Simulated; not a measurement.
Species: C2H6O, charge 0, singlet. C2H6O (ethanol, SMILES CCO).
B3LYP-D3(BJ)/def2-TZVP minimum from the program:
```
C
H 1 1.0973
H 1 1.0973 2 107.69
O 1 1.4270 2 110.49 3 -120.76
H 4 0.9624 1 108.87 2 59.54
C 1 1.5131 2 110.09 3 120.04
H 6 1.0909 1 110.47 2 60.81
H 6 1.0909 7 108.30 1 -121.11
H 6 1.0917 7 108.54 8 -117.66
```
Charge 0, spin multiplicity 1.

Wanted: enthalpy of formation at 298 K (by atomisation, with harmonic B3LYP-D3(BJ) thermal terms and the atoms' measured values of the G2/97 table; no spin-orbit terms), in kcal/mol. Open shells are spin-unrestricted; no spin-orbit coupling. CBS(X,Y): correlation extrapolated as X^-3, Hartree-Fock from the larger set. A bracket is a step between two methods taken in the basis named. The functionals are non-relativistic, so their misses hold any scalar relativity. Double hybrids freeze cores in their MP2 part. '+ core + X2C': CCSD(T) terms for core correlation (cc-pwCVTZ) and scalar relativity (cc-pVTZ-DK). Where a partner has so few electrons that a lower coupled-cluster level is exact, that level stands in.

Measured: -56.1 kcal/mol, -234.6 kJ/mol (Active Thermochemical Tables 1.112 (ions: stationary electron), as tabulated in the package chemicals); atomic spin-orbit terms, which the calculations lack, would raise the computed values.

Q: How far off this value is PBE/def2-TZVPD, in which direction, and which of these levels come nearer: PBE0/def2-TZVPD, wB97M-V/def2-TZVPD, B2PLYP/def2-TZVPD, CCSD(T)/CBS(cc-pVTZ,cc-pVQZ) + core + X2C?

A: PBE gives -65.8 kcal/mol, 9.7 kcal/mol below it. Errors of the others: PBE0/def2-TZVPD 3.2; wB97M-V/def2-TZVPD 0.8; B2PLYP/def2-TZVPD 11.6; CCSD(T)/CBS(cc-pVTZ,cc-pVQZ) + core + X2C -1.0; CCSD(T)/CBS(cc-pVTZ,cc-pVQZ) + [CCSDT(Q) - CCSD(T)]/cc-pVDZ + core + X2C -1.4 kcal/mol. Nearer than PBE: PBE0/def2-TZVPD, wB97M-V/def2-TZVPD, CCSD(T)/CBS(cc-pVTZ,cc-pVQZ) + core + X2C, CCSD(T)/CBS(cc-pVTZ,cc-pVQZ) + [CCSDT(Q) - CCSD(T)]/cc-pVDZ + core + X2C.
